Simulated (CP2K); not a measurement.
**C2H5O− (ethanolate) at BLYP-D3(BJ)/DZVP-MOLOPT-SR-GTH (core potential)**

What is the energy change on altering one bond length of C2H5O− (ethanolate) at BLYP-D3(BJ)/DZVP-MOLOPT-SR-GTH (core potential)? 

The results are computed with CP2K 2026.2.

## 1. Starting point

The species is C2H5O− (8 atoms), meant as a singlet with charge -1. SMILES: `CC[O-]`. Geometry: relaxed at PBE0-D4/def2-TZVPD.

Bond lengths: C1–C2 1.548 Å, C2–O3 1.325 Å, C1–H4 1.103 Å, C1–H5 1.097 Å, C1–H6 1.097 Å, C2–H7 1.138 Å, C2–H8 1.138 Å. Some angles: C1–C2–O3 114.4°, C1–C2–H7 104.5°, C1–C2–H8 104.5°, O3–C2–H7 114.8°, O3–C2–H8 114.8°, C2–C1–H4 112.2°, C2–C1–H5 109.5°, C2–C1–H6 109.5°, H7–C2–H8 102.5°, H4–C1–H5 108.9°.

## 2. A single-point energy at BLYP-D3(BJ)/DZVP-MOLOPT-SR-GTH (core potential)

The input, qs.inp:

```
&GLOBAL
  PROJECT_NAME qs
  RUN_TYPE ENERGY
  PRINT_LEVEL MEDIUM
&END GLOBAL

&FORCE_EVAL
  METHOD QUICKSTEP
  &DFT
    BASIS_SET_FILE_NAME BASIS_MOLOPT
    POTENTIAL_FILE_NAME GTH_POTENTIALS
    CHARGE -1
    ! Quickstep
    &QS
      METHOD GPW
      EPS_DEFAULT 1.0E-10
    &END QS
    &MGRID
      CUTOFF 400
      REL_CUTOFF 50
      NGRIDS 4
    &END MGRID
    &POISSON
      PERIODIC NONE
      POISSON_SOLVER WAVELET
    &END POISSON
    ! self-consistent field
    &SCF
      SCF_GUESS ATOMIC
      EPS_SCF 1.0E-06
      MAX_SCF 30
      &OT
        MINIMIZER DIIS
        PRECONDITIONER FULL_SINGLE_INVERSE
      &END OT
      &OUTER_SCF
        EPS_SCF 1.0E-06
        MAX_SCF 10
      &END OUTER_SCF
    &END SCF
    ! functional
    &XC
      &XC_FUNCTIONAL BLYP
      &END XC_FUNCTIONAL
      &VDW_POTENTIAL
        POTENTIAL_TYPE PAIR_POTENTIAL
        &PAIR_POTENTIAL
          TYPE DFTD3(BJ)
          PARAMETER_FILE_NAME dftd3.dat
          REFERENCE_FUNCTIONAL BLYP
          R_CUTOFF 15
        &END PAIR_POTENTIAL
      &END VDW_POTENTIAL
    &END XC
    &PRINT
      &MOMENTS
        PERIODIC F
        REFERENCE COM
        MAX_MOMENT 1
      &END MOMENTS
      &MO_CUBES
        NLUMO 5
        NHOMO -1
        WRITE_CUBE F
      &END MO_CUBES
      &HIRSHFELD OFF
      &END HIRSHFELD
    &END PRINT
  &END DFT
  &SUBSYS
    ! vacuum box
    &CELL
      ABC 13.2 13.2 13.2
      PERIODIC NONE
    &END CELL
    &COORD
      C     -0.440680     0.576090    -0.258010
      C      0.455590    -0.573780     0.261950
      O      1.696460    -0.210870     0.553250
      H     -1.463760     0.234370    -0.488810
      H      0.003400     1.006710    -1.163790
      H     -0.492690     1.370710     0.496300
      H      0.369470    -1.383990    -0.532330
      H     -0.127780    -1.019260     1.131420
    &END COORD
    &TOPOLOGY
      &CENTER_COORDINATES
      &END CENTER_COORDINATES
    &END TOPOLOGY
    &KIND C
      BASIS_SET DZVP-MOLOPT-SR-GTH-q4
      POTENTIAL GTH-BLYP-q4
    &END KIND
    &KIND O
      BASIS_SET DZVP-MOLOPT-SR-GTH-q6
      POTENTIAL GTH-BLYP-q6
    &END KIND
    &KIND H
      BASIS_SET DZVP-MOLOPT-SR-GTH-q1
      POTENTIAL GTH-BLYP-q1
    &END KIND
  &END SUBSYS
&END FORCE_EVAL
```

The run is started by

```console
$ OMP_NUM_THREADS=1 cp2k.psmp qs.inp > qs.out
```

The program printed:

```text
CP2K| version string:                                       CP2K version 2026.2
[...]
 GLOBAL| Method name                                                        CP2K
[...]
 GLOBAL| Run type                                                         ENERGY
[...]
 DFT| Spin restricted Kohn-Sham (RKS) calculation                            RKS
 DFT| Multiplicity                                                             1
[...]
 DFT| Charge                                                                  -1
[...]
 FUNCTIONAL| BECKE88:
 FUNCTIONAL| LYP:
[...]
 QS| Method:                                                                 GPW
[...]
 QS| Density cutoff [a.u.]:                                                200.0
[...]
 QS| Relative density cutoff [a.u.]:                                        25.0
[...]
                             - Atoms:                                          8
[...]
                             - Spherical basis functions:                     64
[...]
 Number of electrons:                                                         20
[...]
     1 OT DIIS     0.80E-01    3.2     0.14545339       -28.0705979713 -2.81E+01
[...]
     4 OT DIIS     0.80E-01    2.5     0.00000075       -30.2802230868 -2.02E-10
  *** SCF run converged in     4 steps ***
[...]
  Overlap energy of the core charge distribution:               0.00000090739508
  Self energy of the core charge distribution:                -75.47401620637025
  Core Hamiltonian energy:                                     23.06482785330009
  Hartree energy:                                              31.14746496119938
  Exchange-correlation energy:                                 -9.01078103829069
  Dispersion energy:                                           -0.00771956404982
  Total energy:                                               -30.28022308681621
[...]
                     Mulliken Population Analysis
 #  Atom  Element  Kind  Atomic population                           Net charge
       1     C        1          4.337906                             -0.337906
       2     C        1          4.149759                             -0.149759
       3     O        2          6.688239                             -0.688239
       4     H        3          0.962079                              0.037921
       5     H        3          0.953839                              0.046161
       6     H        3          0.953827                              0.046173
       7     H        3          0.977180                              0.022820
       8     H        3          0.977172                              0.022828
 # Total charge                             20.000000                 -1.000000
[...]
  Dipole moment [Debye]
    X= -0.2941449E+01 Y=  0.6555463E+00 Z= -0.1022978E+01  Total=      3.1825069
[...]
 HOMO - LUMO gap [eV] :    6.526379
 ENERGY| Total FORCE_EVAL ( QS ) energy [hartree]            -30.280223086816211
[...]
```

It took 91 s on 1 thread of Arm Neoverse V2, shared host; peak memory 1.4 GiB.

## 3. The distorted shape, same level

The input, molecule.inp:

```
&GLOBAL
    PROJECT molecule
    RUN_TYPE ENERGY
    PRINT_LEVEL MEDIUM
&END GLOBAL

&FORCE_EVAL
    METHOD QS
    &DFT
        BASIS_SET_FILE_NAME BASIS_MOLOPT
        POTENTIAL_FILE_NAME GTH_POTENTIALS
        CHARGE -1
        MULTIPLICITY 1
        &QS
            METHOD GPW
            EPS_DEFAULT 1.0E-10
        &END QS
        &MGRID
            CUTOFF 400
            REL_CUTOFF 50
            NGRIDS 4
        &END MGRID
        &POISSON
            PERIODIC NONE
            POISSON_SOLVER WAVELET
        &END POISSON
        &SCF
            SCF_GUESS ATOMIC
            EPS_SCF 1.0E-06
            MAX_SCF 150
            ADDED_MOS 10
            &DIAGONALIZATION
                ALGORITHM STANDARD
            &END DIAGONALIZATION
            &MIXING
                METHOD BROYDEN_MIXING
                ALPHA 0.3
                NBUFFER 4
            &END MIXING
        &END SCF
        &XC
            &XC_FUNCTIONAL BLYP
            &END XC_FUNCTIONAL
            &VDW_POTENTIAL
                POTENTIAL_TYPE PAIR_POTENTIAL
                &PAIR_POTENTIAL
                    TYPE DFTD3(BJ)
                    PARAMETER_FILE_NAME dftd3.dat
                    REFERENCE_FUNCTIONAL BLYP
                    R_CUTOFF 15
                &END PAIR_POTENTIAL
            &END VDW_POTENTIAL
        &END XC
        &PRINT
            &MOMENTS
                PERIODIC F
                REFERENCE COM
                MAX_MOMENT 1
            &END MOMENTS
            &MO ON
                ENERGIES T
                OCCUPATION_NUMBERS T
                NDIGITS 6
                &EACH
                    QS_SCF 0
                &END EACH
                ADD_LAST NUMERIC
            &END MO
            &HIRSHFELD OFF
            &END HIRSHFELD
        &END PRINT
    &END DFT
    &SUBSYS
        &CELL
            ABC [angstrom] 13.9 13.9 13.9
            PERIODIC NONE
        &END CELL
        &COORD
            C     -1.157672     1.495955    -0.673964
            C      0.455590    -0.573780     0.261950
            O      1.696460    -0.210870     0.553250
            H     -2.180752     1.154235    -0.904764
            H     -0.713592     1.926575    -1.579744
            H     -1.209682     2.290575     0.080346
            H      0.369470    -1.383990    -0.532330
            H     -0.127780    -1.019260     1.131420
        &END COORD
        &TOPOLOGY
            &CENTER_COORDINATES
            &END CENTER_COORDINATES
        &END TOPOLOGY
        &KIND C
            BASIS_SET DZVP-MOLOPT-SR-GTH-q4
            POTENTIAL GTH-BLYP-q4
        &END KIND
        &KIND O
            BASIS_SET DZVP-MOLOPT-SR-GTH-q6
            POTENTIAL GTH-BLYP-q6
        &END KIND
        &KIND H
            BASIS_SET DZVP-MOLOPT-SR-GTH-q1
            POTENTIAL GTH-BLYP-q1
        &END KIND
    &END SUBSYS
&END FORCE_EVAL
```

The run is started by

```console
$ OMP_NUM_THREADS=1 cp2k.psmp -i molecule.inp -o molecule.out
```

The program printed (excerpt; [...] marks lines left out):

```text
CP2K| version string:                                       CP2K version 2026.2
[...]
 GLOBAL| Method name                                                        CP2K
[...]
 GLOBAL| Run type                                                         ENERGY
[...]
 DFT| Spin restricted Kohn-Sham (RKS) calculation                            RKS
 DFT| Multiplicity                                                             1
[...]
 DFT| Charge                                                                  -1
[...]
 FUNCTIONAL| BECKE88:
 FUNCTIONAL| LYP:
[...]
 QS| Method:                                                                 GPW
[...]
 QS| Density cutoff [a.u.]:                                                200.0
[...]
 QS| Relative density cutoff [a.u.]:                                        25.0
[...]
                             - Atoms:                                          8
[...]
                             - Spherical basis functions:                     64
[...]
 Number of electrons:                                                         20
[...]
     1 NoMix/Diag. 0.30E+00    4.9     1.09054132       -29.5673922547 -2.96E+01
[...]
    38 Broy./Diag. 0.30E+00    4.6     0.00000090       -30.2230895065 -3.21E-06
  *** SCF run converged in    38 steps ***
[...]
  Overlap energy of the core charge distribution:               0.00000090221341
  Self energy of the core charge distribution:                -75.47401620637025
  Core Hamiltonian energy:                                     22.58520961172698
  Hartree energy:                                              31.48914181794981
  Exchange-correlation energy:                                 -8.81707704505470
  Dispersion energy:                                           -0.00634858701182
  Total energy:                                               -30.22308950654656
[...]
                     Mulliken Population Analysis
 #  Atom  Element  Kind  Atomic population                           Net charge
       1     C        1          4.439864                             -0.439864
       2     C        1          4.087351                             -0.087351
       3     O        2          6.503355                             -0.503355
[...]
  Dipole moment [Debye]
    X= -0.4177557E-01 Y= -0.1638408E+01 Z=  0.3466584E+00  Total=      1.6752006
 ENERGY| Total FORCE_EVAL ( QS ) energy [hartree]            -30.223089506546561
[...]
```

Run time: 3 min. Hardware: 1 thread of Arm Neoverse V2, shared host; peak memory 3.1 GiB.

## 4. Outcome

Level: BLYP-D3(BJ)/DZVP-MOLOPT-SR-GTH (core potential).

| quantity | value |
| --- | --- |
| first shape: total energy | -30.28022 Eh |
| first shape: HOMO energy | 3.09 eV |
| first shape: LUMO energy | 9.62 eV |
| first shape: HOMO–LUMO gap (to an unbound level, set by the basis) | 6.53 eV |
| first shape: dispersion energy | -20.27 kJ/mol |
| distorted shape: total energy | -30.22309 Eh |
| distorted shape: HOMO energy | 1.74 eV |
| distorted shape: LUMO energy | 4.02 eV |
| distorted shape: HOMO–LUMO gap (to an unbound level, set by the basis) | 2.28 eV |
| distorted shape: dispersion energy | -16.67 kJ/mol |
| energy change with the C1–C2 bond stretched from 1.548 to 2.786 Å | 1.555 eV |

**Reading.** With the C1–C2 bond stretched from 1.548 to 2.786 Å the energy rises by 1.55 eV (36 kcal/mol). The first shape isn't relaxed at this level, so the change isn't measured from a minimum. The HOMO (first shape) lies at positive energy, 3.09 eV, as semi-local functionals often give for anions; only total energies tell whether the electron is bound. The HOMO (distorted shape) lies at positive energy, 1.74 eV, as semi-local functionals often give for anions; only total energies tell whether the electron is bound.
